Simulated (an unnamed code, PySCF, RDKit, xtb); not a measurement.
**Which structure has the formula BSiNH2?**

Only the formula BSiNH2 is given. Aim: find the structure of lowest free energy at 600 K, then its properties.

Plan: many cheap relaxations first (GFN2-xTB), then density-functional screening, relaxation at PBE-D3(BJ)/def2-SVP, vibrations and a final energy. The numbers are computed, not measured.

4 further runs of the same task are left out: 4 set aside as unsound or not needed.

## Step 1: Drawing up candidates

All bonding patterns within simple valence rules are listed by program: one Lewis structure each, at most two rings and one unusual centre or charged pair. O–O, O–halogen and N–halogen bonds and N–N–N chains are not drawn. That gives 19 candidates.

c016 B[Si]#N; c181 [B+]=[SiH-]=N; c316 BN=[Si] (triplet); c357 N#[B-][SiH2+]; c360 B1=N[SiH2]1; c366 B#[N+][SiH2-]; c422 N=B[SiH]; c547 N=B[SiH] (triplet); c652 B1=[SiH]N1; c751 BN=[Si]; c773 NB=[Si]; c838 B=N[SiH] (triplet); c849 B=[Si]=N; c854 B1N=[SiH]1; c873 NB=[Si] (triplet); c877 B#[Si]N; c905 [BH+][SiH-]#N; c935 B=N[SiH]; c939 [BH-]1=[Si]=[NH+]1.

Candidates are built by distance geometry, with a force field where one applies, in up to four conformers (letters a to d). 16 starts with atoms placed at random are added, to find patterns that the rules miss.

Q: Predict the outcome of this search (final energies at CCSD(T)/def2-TZVPP).

| quantity | value |
| --- | --- |
| lowest structure found | BN=[Si], singlet, C2v |
| next finalist | B=N[SiH], singlet, 10.8 kcal/mol higher in G |
| share at equilibrium, among the finalists | 100.0 % |
| harmonic wavenumbers, lowest and highest (PBE-D3(BJ)/def2-SVP) | 205 and 2539 cm⁻¹ |
| rotational constants, same geometry | 7.489, 0.1884, 0.1838 cm⁻¹ |
| dipole moment (PBE0/def2-TZVPD) | 2.23 D |
| HOMO energy (PBE0/def2-TZVPD) | -7.28 eV |
| LUMO energy (PBE0/def2-TZVPD) | -2.50 eV |
| HOMO–LUMO gap (PBE0/def2-TZVPD) | 4.79 eV |
| lowest excitation (TD-CAM-B3LYP/def2-SVPD) | 3.35 eV (f = 0.000) |
| strongest of the states computed, same level | 6.43 eV (f = 0.620) |
| lowest triplet excitation, same level, Tamm-Dancoff | 3.09 eV |
| vertical ionisation energy | 9.36 eV |
| vertical electron affinity | 0.72 eV |
| vertical triplet less singlet | +2.88 eV |

The lowest structure found is `BN=[Si]`. The margin of 10.8 kcal/mol over the next finalist is beyond the usual error of the last level; it says nothing of structures that weren't ranked. GFN2-xTB, HF/STO-3G, r2SCAN-D4/def2-SVP, PBE-D3(BJ)/def2-SVP, HF/def2-TZVPP and MP2/def2-TZVPP already put its bonding pattern lowest among the structures in one piece. The search is not exhaustive (a finite list of starts, one conformer a finalist), so a lower isomer can't be ruled out. The lowest isomer need not be the one that is made and kept in a bottle, which depends on barriers.
